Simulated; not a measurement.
Species: C6H11S (charge 0, doublet). It need not be the lowest isomer of its formula. 
Structure (B3LYP-D3(BJ)/def2-TZVP minimum search):
```
C
H 1 1.0895
C 1 1.4663 2 110.33
H 3 1.0826 1 118.08 2 -30.96
C 3 1.4904 4 118.61 1 167.01
H 5 1.0983 3 108.86 4 59.54
H 5 1.0991 6 104.77 3 118.34
C 5 1.5334 6 109.35 7 118.43
H 8 1.0914 5 109.97 6 -39.86
H 8 1.0946 9 106.48 5 119.42
C 8 1.5264 9 111.15 10 118.80
H 11 1.0919 8 111.03 9 -50.04
H 11 1.0947 12 106.70 8 -118.38
C 11 1.5328 12 109.33 13 -119.02
H 14 1.0897 11 109.44 12 -42.51
H 14 1.0921 15 106.41 11 -118.49
S 1 1.9090 2 99.22 3 -114.11
H 17 1.3426 1 95.94 2 175.51
```
Charge 0, spin multiplicity 2.


Wanted: enthalpy of formation at 298 K (from the atomisation energy, B3LYP-D3(BJ)/def2-TZVP harmonic zero-point and thermal terms from the program, and the atoms' enthalpies of formation in the G2/97 table; no spin-orbit terms, and no core term in the frozen-core levels), in kJ/mol. Valence correlation only, unless marked. UHF or UKS for open shells. Spin-orbit coupling is left out. No relativistic terms. The coupled-cluster limit lacks core correlation, which all-electron functionals hold. CBS marks a two-point X^-3 extrapolation of the correlation energy; Hartree-Fock from the larger set. The bracket is a focal-point correction in the basis named.

```tsv
level	program	enthalpy of formation at 298 K (kJ/mol)
HF/STO-3G	unnamed code	603.2
HF/6-31G*	unnamed code	1945.2
HF/cc-pV(T+d)Z	unnamed code	1937.7
PBE-D3(BJ)/def2-TZVPD	unnamed code + dftd3	-60.7
r2SCAN/def2-TZVPD	unnamed code	92.9
r2SCAN-D3(BJ)/def2-TZVPD	unnamed code + dftd3	78.2
B97M-V/def2-TZVPD	unnamed code	104.8
B3LYP-D3(BJ)/def2-TZVPD	unnamed code + dftd3	112.8
PBE0-D3(BJ)/def2-TZVP	unnamed code + dftd3	30.8
PBE0/def2-QZVPP	unnamed code	66.0
BHLYP-D4/def2-TZVPD	unnamed code + dftd4	290.2
LC-wPBE/def2-TZVPD	unnamed code	114.7
wB97X-V/def2-TZVPD	unnamed code	103.2
B2GP-PLYP-D3(BJ)/def2-TZVPD	unnamed code + dftd3	203.1
B2GP-PLYP-D4/def2-TZVPD	unnamed code + dftd4	211.0
B2PLYP-D4/def2-TZVPD	unnamed code + dftd4	191.3
RI-MP2/CBS(cc-pV(T+d)Z,cc-pV(Q+d)Z)	unnamed code	37.6
SCS-MP2/STO-3G	unnamed code	-118.1
SCS-MP2/6-31G*	unnamed code	726.6
SCS-MP2/cc-pV(T+d)Z	unnamed code	249.3
RI-MP2/CBS(cc-pV(T+d)Z,cc-pV(Q+d)Z)+[CCSD(T)-MP2]/cc-pV(T+d)Z	unnamed code	125.5
```
